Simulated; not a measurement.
The multiplicity was assumed; other spin states weren't computed.

B3LYP has the VWN-RPA correlation part, as in Gaussian. 

**CoH18N6 (charge +2), start 2 (charge 2, multiplicity 4)**

Calculation: the program with B3LYP-D3(BJ)/def2-TZVP // PBE-D3(BJ)/def2-SVP.

- highest occupied spin orbital = -14.57 eV
- charge on the central atom (Mulliken) = 0.79 e
- total energy = -46857.59 eV
- cost = very roughly 9 core-minutes

Bonds (Å): Co1–N2 2.213, Co1–N6 2.221, Co1–N10 2.216, Co1–N14 2.222, Co1–N18 2.214, Co1–N22 2.223, N2–H3 1.033, N2–H4 1.034, N2–H5 1.033, N6–H7 1.033, N6–H8 1.033, N6–H9 1.033, N10–H11 1.033, N10–H12 1.033, N10–H13 1.033, N14–H15 1.033, N14–H16 1.033, N14–H17 1.033, N18–H19 1.033, N18–H20 1.033, N18–H21 1.034, N22–H23 1.033, N22–H24 1.033, N22–H25 1.033. Bond angles (°): N2–Co1–N6 176.2, N2–Co1–N10 90.0, N2–Co1–N14 89.5, N2–Co1–N18 90.9, N2–Co1–N22 90.0, N6–Co1–N10 92.7, N6–Co1–N14 87.9, N6–Co1–N18 91.9, N6–Co1–N22 87.4, N10–Co1–N14 177.6, N10–Co1–N18 89.1, N10–Co1–N22 88.5, N14–Co1–N18 88.6, N14–Co1–N22 93.8, N18–Co1–N22 177.4, Co1–N2–H3 115.6, Co1–N2–H4 112.7, Co1–N2–H5 115.4, H3–N2–H4 103.7, H3–N2–H5 104.2, H4–N2–H5 103.8, Co1–N6–H7 115.5, Co1–N6–H8 112.9, Co1–N6–H9 115.4, H7–N6–H8 103.8, H7–N6–H9 103.9, H8–N6–H9 103.9, Co1–N10–H11 115.3, Co1–N10–H12 114.1, Co1–N10–H13 114.6, H11–N10–H12 103.7, H11–N10–H13 104.1, H12–N10–H13 103.7, Co1–N14–H15 115.5, Co1–N14–H16 114.3, Co1–N14–H17 114.1, H15–N14–H16 103.8, H15–N14–H17 103.7, H16–N14–H17 104.0, Co1–N18–H19 115.4, Co1–N18–H20 115.0, Co1–N18–H21 113.4, H19–N18–H20 104.1, H19–N18–H21 103.8, H20–N18–H21 103.6, Co1–N22–H23 113.5, Co1–N22–H24 114.8, Co1–N22–H25 115.7, H23–N22–H24 104.0, H23–N22–H25 103.7, H24–N22–H25 103.8.
Charge +2, spin multiplicity 4.
